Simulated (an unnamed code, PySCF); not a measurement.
Species: CF₂, charge 0, multiplicity 3. This is an excited triplet: at this geometry the singlet lies 2.05 eV lower at RI-MP2/CBS(aug-cc-pVTZ,aug-cc-pVQZ)+[CCSD(T)-MP2]/aug-cc-pVTZ. 
Geometry from a B3LYP-D3(BJ)/def2-TZVP (unnamed code) optimisation:
SMILES: F[C]F
```xyz
3

F     -1.1297    -0.2200     0.0141
C     -0.0234     0.4961     0.0204
F      1.1453    -0.1107    -0.0277
```
Charge 0, spin multiplicity 3.

Total electronic energies in hartree. Cores are frozen in the correlated levels unless marked. UHF or UKS for open shells. No spin-orbit coupling. No relativistic terms. CBS(X,Y): correlation extrapolated as X^-3; Hartree-Fock from the larger set. The bracket is a focal-point correction in the basis named.

```tsv
level	program	energy (Eh)
HF/cc-pwCVTZ	unnamed code	-236.70357
HF/def2-TZVPD	PySCF	-236.71771
HF-D3(BJ)/def2-TZVPD	PySCF + dftd3	-236.72534
RI-HF/aug-cc-pVTZ	unnamed code	-236.70676
PBE/def2-TZVPD	unnamed code	-237.49548
BLYP/def2-TZVPD	unnamed code	-237.70570
revPBE/def2-TZVPD	unnamed code	-237.65458
BP86-D4/def2-TZVPD	PySCF + dftd4	-237.72486
B3LYP-D4/def2-TZVPD	unnamed code + dftd4	-237.72607
PBE0/STO-3G	unnamed code	-234.06991
PBE0/def2-SVP	unnamed code	-237.20295
PBE0-D4/def2-TZVPD	unnamed code + dftd4	-237.49385
PW6B95/def2-TZVPD	PySCF	-237.97800
M06-2X/def2-TZVPD	PySCF	-237.64055
MN15/def2-TZVPD	PySCF	-237.52377
wB97M-V/def2-TZVPD	unnamed code	-237.66020
B2PLYP-D4/def2-TZVPD	unnamed code + dftd4	-237.58881
MP2/6-31G	unnamed code	-236.82864
MP2/cc-pVTZ	unnamed code	-237.30260
RI-MP2/aug-cc-pVTZ	unnamed code	-237.32073
CCSD(T)/aug-cc-pVTZ	unnamed code	-237.34852
RI-MP2/CBS(cc-pVTZ,cc-pVQZ)+[CCSD(T)-MP2]/cc-pVDZ	unnamed code	-237.4373
CCSD(T)/CBS(cc-pVTZ,cc-pVQZ)	unnamed code	-237.4412
```

Totals of different functionals don't rank their quality; only differences between species are comparable.
